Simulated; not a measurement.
## HNAl, doublet: the ladder up to full CI

Geometry: a point of a stretch scan, not a stationary point.

```xyz
3

Al    0.0000    0.0311    0.6381
N     0.0000   -0.1082   -1.0937
H     0.0000    0.6718   -1.8835
```

Basis 6-31G. Correlated methods freeze the noble-gas cores, which leaves 9 electrons in 18 orbitals. R marks a restricted (for open shells ROHF) determinant, U an unrestricted one. Active spaces: pair = (3e, 3o) about the gap; valence = (9e, 9o) chosen from the atoms' valence shells.

Full CI is exact within this basis and frozen core; it isn't the basis-set limit. The frozen core follows each run's orbitals, which can shift R against U totals by a few meV.

Unrestricted rows (U) aren't spin-pure: their determinants' ⟨S²⟩ exceeds S(S+1) by up to 0.17, so they mix in states of higher spin. HF rows are the lowest solutions found. Coupled cluster chose its determinant by trial CCSD, here up to 0.05 eV above the lowest Hartree–Fock solution of its kind, and MP2 stands on that determinant too. For open shells CISD is restricted-active-space CI with the open shells as a complete middle space.

- UHF ⟨S²⟩: 0.917
- T1 diagnostic (RCCSD): 0.1130
- largest doubles amplitude (RCCSD): 0.097
- T1 diagnostic (UCCSD): 0.0795

```
                   level  E − E(full CI) (meV)  share of correlation (%)  wall time
                    RHF†                  4237                         –          –
                    RMP2                  1070                     75.03          –
                    UMP2                  1002                     76.62          –
                   CISD†                   765                         –     0.87 s
                   RCCSD                   194                     95.47          –
                   UCCSD                   197                     95.40          –
                RCCSD(T)                    70                     98.37      2.2 s
                UCCSD(T)                    74                     98.27      3.4 s
                 BCCD(T)                    63                     98.52      2.4 s
                  RCCSDT                    23                     99.46          –
                  UCCSDT                    23                     99.47          –
               RCCSDT(Q)                    -7                    100.17      5.5 s
               UCCSDT(Q)                    -7                    100.17      6.5 s
                 RCCSDTQ                     2                     99.96       49 s
  CASSCF (valence space)                  1258                     70.65          –
  NEVPT2 (valence space)                   474                     88.93      3.6 s
  MRCISD (valence space)                   172                     95.98          –
MRCISD+Q (valence space)                   143                     96.67      5.5 s
```

A dagger marks rows that describe another state than the reference (another or a broken symmetry, a higher spin or other natural occupations), so the difference isn't the method's error.

The correlation energy at full CI, counted from the determinant under the R cluster runs, is -4.285 eV. That run took 5.5 min on 1 thread of Arm Neoverse V1, shared host over 13,106,016 determinants.

Run but not shown, since their state or frozen core can't be matched to the reference's or they repeat it: UHF, CASSCF (pair space), NEVPT2 (pair space), MRCISD (pair space), MRCISD+Q (pair space).

Times hold each run's SCF and search for its determinant on a shared host, so for small cases they say little of a method's own cost; they ran on 1 thread of Arm Neoverse V1.

More than 5 meV below full CI, which no variational method can be: RCCSDT(Q), UCCSDT(Q).

The full-CI state has the irrep A' of Cs, in the program's axes.

Natural occupations of full CI about the gap: 1.979 1.956 1.913 1.853 1.028 0.090 0.078 0.034 0.029 0.011; effectively unpaired electrons, Σ n²(2−n)², 1.17.
